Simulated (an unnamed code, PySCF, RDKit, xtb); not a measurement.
# SiPH3: a search for the lowest isomer, part 2 of 2

Only the formula SiPH3 is given. Aim: find the structure of lowest free energy at 298.15 K, then its properties.

xtb, the unnamed code and PySCF; isolated molecules. The steps go on from the part before.

**13. Frequencies after a tight-binding relaxation (GFN2-xTB)**

The input, start.xyz:

```xyz
5
c401
P     -0.539424    -0.422448    -1.526904
Si    -0.363820    -0.107444     0.520372
H     -1.423674    -0.542365     1.467358
H      0.772266     0.548189     1.224013
H      0.733952     0.201859    -1.741138
```

On the command line:

```bash
xtb start.xyz --gfn 2 --ohess tight
```

The log of the run, shortened:

```text
* xtb version 6.7.1
[...]
          :  # basis functions                  23          :
[...]
          :  # electrons                        12          :
[...]
          :  Hamiltonian                  GFN2-xTB          :
[...]
          :  net charge                          0          :
          :  unpaired electrons                  0          :
[...]
   *** convergence criteria satisfied after 15 iterations ***
[...]
   *** GEOMETRY OPTIMIZATION CONVERGED AFTER 7 ITERATIONS ***
[...]
   *** convergence criteria satisfied after 3 iterations ***
[...]
         ::                     SUMMARY                     ::
         :::::::::::::::::::::::::::::::::::::::::::::::::::::
         :: total energy              -5.738422559388 Eh    ::
         :: gradient norm              0.000230077509 Eh/a0 ::
         :: HOMO-LUMO gap              2.133027240708 eV    ::
         ::.................................................::
         :: SCC energy                -5.788386473875 Eh    ::
         :: -> isotropic ES            0.009389858039 Eh    ::
         :: -> anisotropic ES          0.003826723817 Eh    ::
         :: -> anisotropic XC         -0.005548967229 Eh    ::
         :: -> dispersion             -0.002669437161 Eh    ::
         :: repulsion energy           0.049963914486 Eh    ::
         :: add. restraining           0.000000000000 Eh    ::
         :: total charge               0.000000000000 e     ::
         :::::::::::::::::::::::::::::::::::::::::::::::::::::
[...]
         6        2.0000           -0.3373062              -9.1786 (HOMO)
         7                         -0.2589190              -7.0455 (LUMO)
[...]
     #   Z          covCN         q      C6AA      α(0)
     1  15 P        1.914    -0.268   193.401    26.272
     2  14 Si       2.775     0.384   179.652    29.430
     3   1 H        0.920    -0.090     5.233     3.578
     4   1 H        0.919    -0.067     4.529     3.329
Molecule has the following symmetry elements: (sigma)
It seems to be the Cs point group
     5   1 H        0.977     0.040     2.438     2.440
[...]
          | TOTAL ENERGY               -5.738422559388 Eh   |
          | TOTAL ENTHALPY             -5.709904731442 Eh   |
          | TOTAL FREE ENERGY          -5.740078099922 Eh   |
          | GRADIENT NORM               0.000230018800 Eh/α |
[...]
```

**14. Electronic excitations (TD-PBE0/def2-SVPD)**

An in-house driver calls PySCF's response routines at TD-PBE0/def2-SVPD; it has no typed input.

The log of the run:

```text
coarse grid: 5112 points
cycle   1  E = -632.0642951788  dE = -6.284e-02  |g| = 2.101e-01  |ddm| = 2.118e+00
cycle   2  E = -632.0088353819  dE =  5.546e-02  |g| = 4.111e-01  |ddm| = 9.359e-01
cycle   3  E = -632.0850088953  dE = -7.617e-02  |g| = 1.687e-02  |ddm| = 6.333e-01
cycle   4  E = -632.0850910438  dE = -8.215e-05  |g| = 1.185e-02  |ddm| = 3.991e-02
cycle   5  E = -632.0851527191  dE = -6.168e-05  |g| = 2.017e-03  |ddm| = 1.930e-02
cycle   6  E = -632.0851545585  dE = -1.839e-06  |g| = 3.788e-04  |ddm| = 3.934e-03
final grid: 39968 points
cycle   7  E = -632.1571322309  dE = -2.894e-06  |g| = 2.500e-03  |ddm| = 2.701e-02
cycle   8  E = -632.1571261359  dE =  6.095e-06  |g| = 4.439e-03  |ddm| = 1.071e-02
cycle   9  E = -632.1571347418  dE = -8.606e-06  |g| = 2.926e-04  |ddm| = 7.020e-03
cycle  10  E = -632.1571347803  dE = -3.852e-08  |g| = 3.642e-05  |ddm| = 4.720e-04
cycle  11  E = -632.1571347808  dE = -5.718e-10  |g| = 1.111e-05  |ddm| = 8.328e-05
converged SCF energy = -632.1571347808

Static polarisability (au): isotropic 60.881, principal 47.980 51.913 82.750

Singlet excitations
state   eV       nm        f      main configurations
  1   4.3184    287.1   0.14990   H->L 0.93
  2   4.5472    272.7   0.00277   H-1->L 0.98
  3   5.4087    229.2   0.00132   H->L+1 0.92
  4   5.8824    210.8   0.00032   H-2->L 0.96
  5   6.0126    206.2   0.08683   H->L+2 0.93
  6   6.5738    188.6   0.02633   H->L+3 0.56, H->L+4 0.39
  7   6.9237    179.1   0.14600   H->L+4 0.58, H->L+3 0.38
  8   7.0863    175.0   0.06322   H-1->L+1 0.68, H-1->L+2 0.26

Triplet excitations (Tamm-Dancoff, eV): 2.1588 3.8018 4.8165
```

The roots found:

| excited state | energy (eV) | strength |
| --- | --- | --- |
| 1 | 4.318 | 0.1499 |
| 2 | 4.547 | 0.0028 |
| 3 | 5.409 | 0.0013 |
| 4 | 5.882 | 0.0003 |
| 5 | 6.013 | 0.0868 |
| 6 | 6.574 | 0.0263 |
| 7 | 6.924 | 0.1460 |
| 8 | 7.086 | 0.0632 |

**15. NMR shieldings (GIAO PBE0/pcSseg-1)**

An in-house driver calls PySCF's response routines at GIAO PBE0/pcSseg-1; it has no typed input.

The log of the run:

```text
coarse grid: 5112 points
cycle   1  E = -632.2910159492  dE = -4.932e-02  |g| = 2.271e-01  |ddm| = 2.025e+00
cycle   2  E = -632.2255275810  dE =  6.549e-02  |g| = 4.550e-01  |ddm| = 1.028e+00
cycle   3  E = -632.3137764840  dE = -8.825e-02  |g| = 2.187e-02  |ddm| = 7.363e-01
cycle   4  E = -632.3138621676  dE = -8.568e-05  |g| = 9.216e-03  |ddm| = 3.887e-02
cycle   5  E = -632.3138973025  dE = -3.513e-05  |g| = 2.584e-03  |ddm| = 1.856e-02
cycle   6  E = -632.3138994976  dE = -2.195e-06  |g| = 3.369e-04  |ddm| = 4.273e-03
final grid: 39968 points
cycle   7  E = -632.3250643859  dE = -3.617e-06  |g| = 2.827e-03  |ddm| = 1.105e-02
cycle   8  E = -632.3250572214  dE =  7.165e-06  |g| = 4.990e-03  |ddm| = 1.092e-02
cycle   9  E = -632.3250670185  dE = -9.797e-06  |g| = 3.407e-04  |ddm| = 7.802e-03
cycle  10  E = -632.3250670729  dE = -5.445e-08  |g| = 6.388e-05  |ddm| = 6.391e-04
cycle  11  E = -632.3250670744  dE = -1.435e-09  |g| = 1.313e-05  |ddm| = 1.007e-04
cycle  12  E = -632.3250670744  dE = -6.060e-11  |g| = 1.276e-06  |ddm| = 2.467e-05
converged SCF energy = -632.3250670744

GIAO shielding tensors (ppm)
atom      isotropic    diamagn.    paramagn.     s11        s22        s33       span
  0 P      198.966     967.111    -768.144   -423.276    329.141    691.033   1114.309
  1 Si     139.026     881.549    -742.524   -295.022    332.028    380.071    675.093
  2 H       24.619      28.744      -4.125     20.724     23.502     29.631      8.907
  3 H       24.092      29.258      -5.166     19.443     22.803     30.031     10.588
  4 H       25.707      29.607      -3.901     23.973     24.561     28.586      4.614
```

Isotropic shieldings, averaged over atoms that the bond graph makes equivalent (absolute, not shifts):

| atoms | shielding (ppm) |
| --- | --- |
| P1 | 199.0 |
| Si2 | 139.0 |
| H3, H4 | 24.36 |
| H5 | 25.71 |

**16. The cation at the same geometry (PBE0/def2-TZVPD)**

The input, input.yaml:

```yaml
basis:
  gaussian:
    orbitals: def2-TZVPD
crystal:
  periodic: [false, false, false]
  atoms:
    - symbol: P
      position_ang: [-0.539424, -0.422448, -1.526904]
    - symbol: Si
      position_ang: [-0.363820, -0.107444, 0.520372]
    - symbol: H
      position_ang: [-1.423674, -0.542365, 1.467358]
    - symbol: H
      position_ang: [0.772266, 0.548189, 1.224013]
    - symbol: H
      position_ang: [0.733952, 0.201859, -1.741138]
total_charge: 1
magnetization:
  spin_polarized: true
  initial_magnetization: 1
hamiltonian:
  xc: pbe0
```

On the command line:

```bash
dft run input.yaml --threads 1 --pin off --max-ram 2610MiB --events-out events.jsonl --progress --plain --runs-dir runs
```

The log of the run:

```text
Warning: RAYON_NUM_THREADS=1 ignored (pool sized by the plan → 1); use --threads N
Functional definition: PBE0
  name "PBE0"
  parameter a = 0.25
  parameter kappa = 0.804
  parameter beta = 0.06672455060314922
  exchange = (1 - a)*pbe_x(kappa = kappa, mu = beta*pi^2/3) + a*exact_x
  correlation = pbe_c(beta = beta)
741 factors; their error is unknown
mean field evaluation 1: about -17197.8387 eV, gradient 1.2e1 eV
mean field evaluation 2: about -17198.4696 eV, gradient 7.9e0 eV
mean field evaluation 4: about -17198.7653 eV, gradient 3.6e-1 eV
mean field evaluation 8: about -17198.7957 eV, gradient 9.1e-2 eV
mean field evaluation 16: about -17198.7958 eV, gradient 5.4e-5 eV
mean field -17198.79577186 eV, -632.0440868533 hartree, gradient 5.5e-5 eV, S^2 0.755114; 2 other end points of the search recorded, 0 dependent functions left out
reference -17198.79579982 eV, -632.0440878811 hartree; 16, 15 occupied and 97, 98 virtual orbitals, 741 factors
Total energy: -17198.79579982 eV, -632.0440878811 hartree
```

Run time: 2.4 s. Hardware: 1 thread of Intel Xeon 6975P-C (Granite Rapids), shared host.

Difference from the parent: 8.93 eV.

**17. The anion at the same geometry (PBE0/def2-TZVPD)**

The input, input.yaml:

```yaml
crystal:
  periodic: [false, false, false]
  atoms:
    - {symbol: P, position_ang: [-0.539424, -0.422448, -1.526904]}
    - {symbol: Si, position_ang: [-0.363820, -0.107444, 0.520372]}
    - {symbol: H, position_ang: [-1.423674, -0.542365, 1.467358]}
    - {symbol: H, position_ang: [0.772266, 0.548189, 1.224013]}
    - {symbol: H, position_ang: [0.733952, 0.201859, -1.741138]}
basis:
  gaussian:
    orbitals: def2-TZVPD
total_charge: -1
hamiltonian:
  xc: pbe0
magnetization:
  spin_polarized: true
  initial_magnetization: 1
scf:
  lower_state_search: "off"
```

On the command line:

```bash
dft run input.yaml --threads 1 --pin off --max-ram 2610MiB --events-out events.jsonl --progress --plain --runs-dir runs
```

The log of the run, shortened:

```text
Warning: RAYON_NUM_THREADS=1 ignored (pool sized by the plan → 1); use --threads N
Functional definition: PBE0
  name "PBE0"
[...]
741 factors; their error is unknown
[...]
mean field -17208.17257910 eV, -632.3886781636 hartree, gradient 6.2e-6 eV, S^2 0.757523; 0 other end points of the search recorded, 0 dependent functions left out
reference -17208.17261089 eV, -632.3886793320 hartree; 17, 16 occupied and 96, 97 virtual orbitals, 741 factors
Total energy: -17208.17261089 eV, -632.3886793320 hartree
Checks for a lower state left out: stability, starts, cluster_reference, orbital_swaps, neighbouring_geometries, increment
```

Wall time 1.2 s (1 thread of Intel Xeon 6975P-C (Granite Rapids), shared host).

Parent less the species with the added electron: 0.45 eV.

**18. The triplet at the same geometry (PBE0/def2-TZVPD)**

Edit input.yaml of step 17 so:

```diff
@@ -11,9 +11,6 @@
     orbitals: def2-TZVPD
-total_charge: -1
+magnetization:
+  spin_polarized: true
+  initial_magnetization: 2
 hamiltonian:
   xc: pbe0
-magnetization:
-  spin_polarized: true
-  initial_magnetization: 1
-scf:
-  lower_state_search: "off"
```

On the command line:

```bash
dft run input.yaml --threads 1 --pin off --max-ram 2610MiB --events-out events.jsonl --progress --plain --runs-dir runs
```

The log of the run:

```text
Warning: RAYON_NUM_THREADS=1 ignored (pool sized by the plan → 1); use --threads N
Functional definition: PBE0
  name "PBE0"
  parameter a = 0.25
  parameter kappa = 0.804
  parameter beta = 0.06672455060314922
  exchange = (1 - a)*pbe_x(kappa = kappa, mu = beta*pi^2/3) + a*exact_x
  correlation = pbe_c(beta = beta)
741 factors; their error is unknown
mean field evaluation 1: about -17205.0115 eV, gradient 8.2e0 eV
mean field evaluation 2: about -17205.4325 eV, gradient 4.3e0 eV
mean field evaluation 4: about -17205.5514 eV, gradient 3.8e-1 eV
mean field evaluation 8: about -17205.5832 eV, gradient 1.0e-2 eV
mean field -17205.58316186 eV, -632.2935188352 hartree, gradient 2.5e-5 eV, S^2 2.014484; 0 other end points of the search recorded, 0 dependent functions left out
reference -17205.58319142 eV, -632.2935199214 hartree; 17, 15 occupied and 96, 98 virtual orbitals, 741 factors
Total energy: -17205.58319142 eV, -632.2935199214 hartree
```

It took 1.8 s on 1 thread of Intel Xeon 6975P-C (Granite Rapids), shared host.

It lies 2.14 eV above the singlet.

**19. Stability of the closed-shell solution (PBE0/def2-SVP)**

The input, input.xyz:

```xyz
5
H3PSi
P     -0.539424    -0.422448    -1.526904
Si    -0.363820    -0.107444     0.520372
H     -1.423674    -0.542365     1.467358
H      0.772266     0.548189     1.224013
H      0.733952     0.201859    -1.741138
```

The input, input.py:

```python
# [SiH2]=P
from pyscf import gto, dft

molecule = gto.M(
    atom='input.xyz',
    verbose=3,
    max_memory=1860,
    basis='def2-svp',
)

mf = dft.RKS(molecule)
mf.xc = 'pbe0'
mf = mf.density_fit(auxbasis='def2-universal-jkfit')
mf.max_cycle = 100
mf.grids.level = 3
mf.kernel()
if not mf.converged:
    mf = mf.newton().run(mf.mo_coeff, mf.mo_occ)

energy = mf.e_tot
print('Final energy', energy)
mo_i, mo_e, stable_i, stable_e = mf.stability(internal=True, external=True, return_status=True)
print('stable: internal', stable_i, 'external', stable_e)
```

On the command line:

```bash
OMP_NUM_THREADS=1 python input.py
```

The log of the run:

```text
converged SCF energy = -632.152479438691
Final energy -632.1524794386914
<class 'pyscf.df.df_jk.DFRKS'> wavefunction is stable in the internal stability analysis
<class 'pyscf.df.df_jk.DFRKS'> wavefunction is stable in the real -> complex stability analysis
<class 'pyscf.df.df_jk.DFRKS'> wavefunction is stable in the RHF/RKS -> UHF/UKS stability analysis
stable: internal True external True
```

**20. Outcome**

The summary covers parts 1 to 2.

| quantity | value |
| --- | --- |
| lowest structure found | [SiH2]=P, singlet, Cs |
| next finalist | [SiH]P, singlet, 12.9 kcal/mol higher in G |
| share at equilibrium, among the finalists | 100.0 % |
| funnel | 20 starts, 4 minima at GFN2-xTB, 6 screening runs, 3 relaxed, 3 ranked |
| harmonic wavenumbers, lowest and highest (B3LYP-D3(BJ)/def2-SVP) | 474 and 2356 cm⁻¹ |
| rotational constants, same geometry | 3.328, 0.2341, 0.2187 cm⁻¹ |
| dipole moment (PBE0/def2-TZVPD) | 1.68 D |
| HOMO energy (PBE0/def2-TZVPD) | -6.87 eV |
| LUMO energy (PBE0/def2-TZVPD) | -2.24 eV |
| HOMO–LUMO gap (PBE0/def2-TZVPD) | 4.63 eV |
| lowest excitation (TD-PBE0/def2-SVPD) | 4.32 eV (f = 0.150) |
| lowest triplet excitation, same level, Tamm-Dancoff | 2.16 eV |
| vertical ionisation energy | 8.93 eV |
| vertical electron affinity | 0.45 eV |
| vertical triplet less singlet | +2.14 eV |

**Reading.** The search ends on `[SiH2]=P`. The margin of 12.9 kcal/mol over the next finalist is beyond the usual error of the last level; it says nothing of structures that weren't ranked. r2SCAN-D4/def2-SVP, B3LYP-D3(BJ)/def2-SVP, HF/def2-TZVPP and MP2/def2-TZVPP already put its bonding pattern lowest among the structures in one piece; HF/STO-3G favours the singlet [SiH]P. A large T1 diagnostic among the finalists warns that one reference determinant may not suffice. It concerns: the finalist [SiH]P (singlet). Lowest found is not proven lowest: the search is finite, and each finalist counts with one conformer.
